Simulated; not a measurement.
Born–Oppenheimer molecular dynamics of CH2F2 + H4N (10 atoms, charge 1, multiplicity 1). It starts from a relaxed structure.

Theory: RKS revPBE-D4/STO-3G.

```
ensemble        : NVT, Langevin thermostat
time step       : 4 fs
steps asked     : 40
set temperature : 700 K
friction        : 0.005 /fs
seed            : 917350
```

First frame:

```xyz
10
Properties=species:S:1:pos:R:3
N 0.056 0.096 -1.600
H 0.303 -0.344 -0.508
H 0.869 0.654 -1.994
H -0.793 0.736 -1.587
H -0.150 -0.686 -2.289
F -1.191 0.548 1.138
C -0.072 -0.048 1.693
F 0.586 -0.853 0.601
H 0.705 0.705 2.043
H -0.313 -0.806 2.503
```

What does the run give?

The run went to its last step.

* steps done: 40
* time covered: 160 fs
* mean temperature over the second half: 495976 K
* spread of the potential energy over the second half: 152.2 meV per atom
* mean potential energy of the second half above the start: 5323.3 meV per atom

The temperature shot up to 1.2e+06 K, far beyond the bath's, so the integration failed: the time step of 4 fs is too long for the fastest motions that this run met, and the later frames carry no physical meaning.

What happens to the structure?

Parted: N1–H2 1.20 → 70.01 Å, N1–H3 1.06 → 89.00 Å, N1–H4 1.06 → 296.12 Å, N1–H5 1.06 → 40.46 Å, F6–C7 1.38 → 40.19 Å, C7–F8 1.51 → 39.76 Å. It ends as C + F + F + H + H + H + H + H + H + N (total charge +1). Pairs count as bonded within 1.25 times the sum of covalent radii (0.12 Å more for H–H). The details hang on the random start.

How do temperature and energy run in time?


```
time (fs)    T (K)  potential energy less start (eV)
      0.0      630                             0.000
      8.0    74753                            16.565
     16.0   337326                            33.084
     24.0  1248908                            39.206
     32.0  1150218                            53.359
     40.0  1062153                            52.501
     48.0   983988                            49.085
     56.0   909501                            49.157
     64.0   839633                            52.522
     72.0   771153                            53.269
     80.0   712945                            53.389
     88.0   659274                            53.159
     96.0   611782                            52.029
    104.0   567086                            48.965
    112.0   532150                            50.873
    120.0   486781                            53.890
    128.0   444699                            53.960
    136.0   410581                            53.955
    144.0   377517                            53.950
    152.0   348358                            53.945
    160.0   319180                            53.941
```

Run time: 120 s on 1 thread of Arm Neoverse V1, with other jobs on the host, peak memory 0.081 GiB.
